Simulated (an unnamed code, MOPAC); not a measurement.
Reaction (SMILES): FOF + 2 [H][H] (H2) → 2 F (HF) + O (H2O)

Wanted: energy of full hydrogenation (enthalpy at 298 K), in kcal/mol. Set-up: non-relativistic; dispersion terms only where a functional's name holds one; no spin-orbit coupling; PM7 with its own dispersion and hydrogen-bond terms; 6-31G* and kin with 6d, 5d where marked. First-principles rows: single points at B3LYP-D3(BJ) geometries (unnamed code), with unscaled harmonic terms from B3LYP/6-31G* at its own minima. Semi-empirical rows: MOPAC heats of formation at their own minima for 298 K. The Hartree-Fock reference of FOF is unstable towards a lower, spin-broken solution.

| species | coefficient | E at HF/6-31G* (unnamed code), Eh | E at wB97M-V/def2-TZVPD (unnamed code), Eh | H(298 K) - E, kcal/mol | heat of formation at PM7 (MOPAC), kcal/mol |
|---|---|---|---|---|---|
| FOF | -1 | -273.44856 | -274.72134 | 6.02 | 3.49 |
| [H][H] (H2) | -2 | -1.12669 | -1.16077 | 8.44 | -32.01 |
| F (HF) | +2 | -100.00269 | -100.46200 | 7.76 | -61.94 |
| O (H2O) | +1 | -76.01026 | -76.43347 | 15.65 | -57.80 |

Measured values: Active Thermochemical Tables 1.112 (ions: stationary electron), as tabulated in the package chemicals; they hold spin-orbit and core effects, anharmonicity.  Value to compare with, the measured value: -194.1 kcal/mol. 1 Eh = 627.5095 kcal/mol.

Q: Work the quantity out at each level, and compare with the measured value.

A: 
- HF/6-31G*: the sum of coefficient times E is -0.31370 Eh, or -196.85 kcal/mol; the thermal terms add 8.27. Result: -188.6 kcal/mol. Its error against the measured value is 5.5 kcal/mol.
- wB97M-V/def2-TZVPD: the sum of coefficient times E is -0.31459 Eh, or -197.41 kcal/mol; the thermal terms add 8.27. Result: -189.1 kcal/mol. Its error against the measured value is 5.0 kcal/mol.
- PM7: the sum of coefficient times heat of formation is -121.15 kcal/mol; it needs no thermal term. Its error against the measured value is 72.9 kcal/mol.
